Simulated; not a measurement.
Cost and result for the atomization energy of C2O2 (4 atoms, 2 bonds).

```
atom   x (Å)   y (Å)   z (Å)
  O1   0.513  -1.268   2.067
  C2  -0.206  -0.520   1.637
  C3   0.210   0.521  -1.641
  O4  -0.517   1.267  -2.062
```

Charge 0, multiplicity 1. The bonds changed during the relaxation, so this is another structure than the one it started from. Geometry: relaxed with PBE0-D4/def2-TZVP. Program: an electronic-structure code. All runs use 2 threads of an Arm Neoverse V1 on a shared host. Times are those of one run each, without the atoms' runs, and a repeat can differ threefold. Electronic energies, without spin–orbit coupling; frozen cores. CCSD(T)/CBS extrapolates def2-TZVPP and def2-QZVPP, and its time is that of the two runs behind it. T1 = 0.018.

CCSD(T)/CBS is a level of theory with its own doubt, some kJ/mol a heavy atom from the limit and from the frozen cores, so smaller differences don't rank the functionals.

```
                           level  functions  wall time  atomization (kcal/mol)  difference from CCSD(T)/CBS  per bond
                CCSD(T)/def2-SVP         56      0.6 s                   499.2                        -17.7      -8.8
          LDA (SPW92)/def2-TZVPP        124      0.8 s                   599.0                         82.1      41.1
            revPBE-D4/def2-TZVPP        124     0.85 s                   520.9                          4.0       2.0
 PBE-D4/def2-TZVPP (with forces)        124     0.95 s                   538.7                         21.8      10.9
              PBE0-D4/def2-TZVPP        124     0.95 s                   511.7                         -5.2      -2.6
             BHLYP-D4/def2-TZVPP        124      1.1 s                   477.6                        -39.3     -19.6
              RPA@PBE/def2-TZVPP        124      1.4 s                   478.4                        -38.5     -19.2
             PBE-QIDH/def2-TZVPP        124      1.6 s                   507.8                         -9.1      -4.5
           r2SCANh-D4/def2-TZVPP        124      1.6 s                   502.4                        -14.5      -7.2
ωB97M-V/def2-TZVPP (with forces)        124      3.6 s                   521.3                          4.4       2.2
              CCSD(T)/def2-TZVPP        124      9.5 s                   503.6                        -13.3      -6.6
              CCSD(T)/def2-QZVPP        228      110 s                   511.5                         -5.4      -2.7
               CCSD(T)/CBS(def2)          –      120 s                   516.9                          0.0       0.0
```

The D4 term adds +1.3 kcal/mol with B3LYP and +0.7 kcal/mol with PBE0; it sums over pairs of atoms, weighted by their polarisabilities, and B3LYP, whose exchange is more repulsive, gets the larger term. At CCSD(T), def2-SVP lies −17.6 kcal/mol from the extrapolated value and def2-TZVPP −13.3 kcal/mol: correlation converges slowly with the basis, and small sets miss more of it in the bonded molecule than in its fragments. From r2SCAN to r2SCAN0 (25 % exact exchange), in def2-TZVPP and without D4, the atomization energy moves by −21.6 kcal/mol: exact exchange takes away binding that semilocal exchange gives to molecules.

B3LYP here is the variant with VWN-RPA as its local correlation; programs differ in this.
